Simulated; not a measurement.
Born–Oppenheimer molecular dynamics of CH$_{6}$Si (8 atoms, charge 0, multiplicity 1). It starts at the highest image of a converged band, a first-order saddle point between two minima.

The calculation used RKS revPBE-D4/def2-TZVP.

```yaml
ensemble: NVE (velocity Verlet)
time_step: 0.5 fs
steps_asked: 200
starting_velocities_drawn_for: 300 K
seed: 3282
```

Frames 5 fs apart, positions in Å, forces in eV/Å.

Velocities at 10 fs (Å/ps):

```
Si -0.49 0.51 -2.03
C 3.49 -1.16 0.41
H 9.85 3.78 -27.01
H -15.61 9.78 2.40
H 14.80 11.56 7.45
H -36.04 -16.20 54.69
H -7.23 -15.50 10.88
H 6.32 6.23 3.40
```

```xyz
8
Properties=species:S:1:pos:R:3:forces:R:3 time_fs=10 energy_less_start_eV=-0.130 T=467
Si 0.259 0.033 -0.528 -0.56 -0.09 -1.40
C 1.025 -0.013 1.696 0.73 0.23 1.20
H 0.032 0.017 2.174 0.13 -0.23 -0.76
H 1.643 -0.824 2.131 -0.28 0.15 -0.33
H 1.499 0.942 1.902 0.26 0.43 0.60
H 1.445 0.032 0.554 -0.09 -0.27 0.47
H -0.805 0.989 -0.021 0.03 0.05 0.20
H -0.385 -1.256 -0.105 -0.24 -0.26 0.02
8
Properties=species:S:1:pos:R:3:forces:R:3 time_fs=15 energy_less_start_eV=-0.232 T=599
Si 0.254 0.036 -0.545 -0.88 0.04 -1.55
C 1.051 -0.004 1.720 0.43 1.66 3.25
H 0.013 0.016 1.994 -0.44 -0.09 0.09
H 1.587 -0.832 2.156 0.16 -0.54 0.35
H 1.556 0.964 1.989 -0.44 -0.66 0.05
H 1.326 -0.083 0.708 1.28 -0.28 -2.18
H -0.845 0.917 0.057 0.04 -0.01 0.04
H -0.389 -1.264 -0.082 -0.16 -0.11 -0.05
8
Properties=species:S:1:pos:R:3:forces:R:3 time_fs=20 energy_less_start_eV=-0.220 T=584
Si 0.242 0.039 -0.575 -1.04 -0.39 -0.45
C 1.084 0.022 1.790 -0.52 -2.56 -1.38
H -0.041 -0.004 1.826 1.17 0.12 0.46
H 1.541 -0.909 2.229 -0.48 0.78 -0.14
H 1.560 0.919 2.113 0.32 0.88 0.09
H 1.447 -0.225 0.584 0.07 0.78 1.97
H -0.870 0.846 0.141 0.26 0.06 -0.25
H -0.426 -1.295 -0.075 0.20 0.33 -0.29
8
Properties=species:S:1:pos:R:3:forces:R:3 time_fs=25 energy_less_start_eV=-0.463 T=897
Si 0.221 0.039 -0.609 -0.09 -0.04 -0.18
C 1.117 0.016 1.840 1.66 0.65 -0.52
H 0.060 0.005 1.753 -1.20 0.32 0.32
H 1.422 -0.888 2.321 0.31 -0.62 1.00
H 1.581 0.966 2.230 -0.56 -0.92 -0.29
H 1.599 -0.209 0.839 -0.02 0.48 -0.07
H -0.847 0.793 0.176 -0.16 0.28 -0.18
H -0.424 -1.267 -0.127 0.05 -0.15 -0.07
8
Properties=species:S:1:pos:R:3:forces:R:3 time_fs=30 energy_less_start_eV=-0.506 T=951
Si 0.199 0.038 -0.645 0.17 0.28 0.08
C 1.164 0.008 1.889 -0.83 -1.84 0.70
H 0.040 0.076 1.752 1.11 -0.03 -0.18
H 1.338 -0.901 2.558 -0.06 1.05 -0.73
H 1.516 0.910 2.328 0.24 0.99 0.74
H 1.815 -0.108 1.006 -0.27 -0.25 -0.42
H -0.854 0.800 0.163 -0.23 0.17 -0.24
H -0.412 -1.271 -0.199 -0.13 -0.37 0.05
8
Properties=species:S:1:pos:R:3:forces:R:3 time_fs=35 energy_less_start_eV=-0.364 T=771
Si 0.178 0.040 -0.681 -0.13 -0.13 0.31
C 1.206 -0.016 1.955 2.07 2.57 -0.60
H 0.169 0.149 1.707 -0.76 -0.13 -0.53
H 1.260 -0.774 2.700 0.32 -1.29 0.26
H 1.468 0.951 2.516 -0.09 -0.92 -0.80
H 1.975 -0.069 1.051 -1.49 -0.26 1.66
H -0.909 0.841 0.094 0.03 -0.18 -0.24
H -0.423 -1.341 -0.263 0.05 0.34 -0.05
8
Properties=species:S:1:pos:R:3:forces:R:3 time_fs=40 energy_less_start_eV=-0.388 T=801
Si 0.156 0.041 -0.714 0.12 -0.09 0.14
C 1.264 -0.007 2.026 -3.27 -0.53 1.99
H 0.229 0.174 1.575 0.59 -0.52 0.43
H 1.233 -0.822 2.803 -0.08 0.25 -1.10
H 1.419 0.880 2.584 0.45 1.35 0.50
H 1.964 -0.103 1.291 2.34 -0.57 -1.94
H -0.966 0.848 -0.028 -0.11 -0.17 -0.06
H -0.430 -1.348 -0.334 -0.06 0.28 0.03
8
Properties=species:S:1:pos:R:3:forces:R:3 time_fs=45 energy_less_start_eV=-0.350 T=753
Si 0.136 0.041 -0.746 0.51 0.41 -0.24
C 1.288 0.003 2.116 2.41 0.67 -1.95
H 0.368 0.101 1.514 -0.31 0.07 0.07
H 1.197 -0.878 2.729 -0.13 -0.34 0.53
H 1.448 0.974 2.684 -0.07 -1.12 -0.59
H 2.213 -0.213 1.343 -2.00 0.70 1.85
H -1.047 0.818 -0.163 -0.16 -0.03 0.12
H -0.454 -1.302 -0.396 -0.25 -0.36 0.21
8
Properties=species:S:1:pos:R:3:forces:R:3 time_fs=50 energy_less_start_eV=-0.272 T=654
Si 0.119 0.044 -0.779 -0.13 0.01 0.10
C 1.341 0.015 2.178 -3.35 -1.64 0.84
H 0.469 0.036 1.478 0.12 0.45 0.08
H 1.132 -0.943 2.724 0.01 1.00 0.43
H 1.470 0.924 2.715 -0.29 0.73 0.83
H 2.182 -0.206 1.679 3.39 -0.58 -2.32
H -1.155 0.777 -0.276 0.17 -0.04 0.01
H -0.525 -1.316 -0.416 0.09 0.06 0.03
8
Properties=species:S:1:pos:R:3:forces:R:3 time_fs=55 energy_less_start_eV=-0.323 T=718
Si 0.101 0.047 -0.812 -0.45 -0.36 0.17
C 1.369 0.001 2.237 2.31 0.27 -0.74
H 0.579 0.070 1.452 0.32 0.30 0.02
H 1.067 -0.850 2.835 0.02 -0.35 0.44
H 1.424 0.940 2.859 -0.20 -0.73 -0.64
H 2.466 -0.219 1.774 -2.56 0.51 0.84
H -1.230 0.729 -0.383 0.23 0.08 0.01
H -0.578 -1.323 -0.427 0.34 0.29 -0.10
8
Properties=species:S:1:pos:R:3:forces:R:3 time_fs=60 energy_less_start_eV=-0.347 T=746
Si 0.080 0.048 -0.844 0.06 0.05 -0.03
C 1.422 -0.016 2.290 -2.94 0.58 1.87
H 0.752 0.170 1.430 -0.16 -0.25 0.00
H 1.016 -0.777 3.003 0.33 -0.11 -0.99
H 1.345 0.881 2.918 0.29 0.40 -0.26
H 2.385 -0.162 1.961 2.41 -0.60 -0.69
H -1.258 0.702 -0.487 -0.06 0.25 0.07
H -0.561 -1.278 -0.456 0.07 -0.32 0.04
8
Properties=species:S:1:pos:R:3:forces:R:3 time_fs=65 energy_less_start_eV=-0.339 T=737
Si 0.059 0.049 -0.876 0.12 0.19 -0.03
C 1.444 -0.023 2.363 1.82 1.18 -0.85
H 0.902 0.211 1.413 0.01 -0.62 0.22
H 1.017 -0.775 3.002 -0.26 -0.89 -0.15
H 1.319 0.912 2.925 0.40 0.20 0.07
H 2.574 -0.190 2.090 -2.02 0.16 0.62
H -1.291 0.726 -0.577 0.01 0.05 0.06
H -0.525 -1.297 -0.479 -0.07 -0.27 0.06
```

Of the whole run (100 fs, mean temperature of the second half 696 K): The conserved energy stayed within 0.37 meV per atom of its start (net change 0.13 meV per atom), so the integration is sound. The kinetic energy rose, since the run started high on the potential surface and went downhill. It ends in pieces (CH4 + H2Si), so much of that is their flight and rotation, not heat. A run of 0.1 ps of so small a system gives no equilibrium averages. The orbitals stay closed-shell, which can raise the energy where a bond breaks towards radicals; this wasn't checked here.

Time of the run: 3.3 min on 2 threads of Arm Neoverse V1 (shared host), peak memory 0.14 GiB.
